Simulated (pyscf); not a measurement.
Structures and frequencies: ωB97X-D3(BJ)/def2-SVP in PySCF.

### Question
For `[CH3][CH2][Ga]([Cl])[Cl]` -> `[Cl][GaH][Cl]` + `[CH2]=[CH2]`, an elimination (singlet surface; C–Ga, C–H broken, Ga–H formed), PBE/def2-TZVP gives ΔE‡ = 2.02 eV and ΔE = +1.45 eV (zero: the reactant's lowest minimum found). In which direction and how far do B3LYP-D3(BJ)/def2-TZVP, PBE0-D3(BJ)/def2-TZVP, ωB97M-D3(BJ)/def2-TZVP move these?

### Answer
B3LYP-D3(BJ): ΔE‡ = 2.13 eV, ΔE = +1.40 eV; PBE0-D3(BJ): ΔE‡ = 2.09 eV, ΔE = +1.63 eV; ωB97M-D3(BJ): ΔE‡ = 2.15 eV, ΔE = +1.43 eV. PBE's barrier lies under all of them, by 0.07 to 0.14 eV. Its reaction energy lies among theirs. On the reactant side the descent ends with the ethyl group nearly eclipsed, probably at a top of the methyl rotation and not in a minimum, 0.16 eV over the lowest minimum found and 2.00 eV under the saddle at ωB97X-D3(BJ). On the product side the descent ends in a bound adduct (not fully relaxed), 0.57 eV under the separated species and 1.11 eV under the saddle at ωB97X-D3(BJ)/def2-TZVP. At the saddle there is also a short C–Ga contact that neither side keeps. This is the saddle that the search found; another between the same sides may lie lower. Elements up to Kr have no core potential and no relativistic terms here.
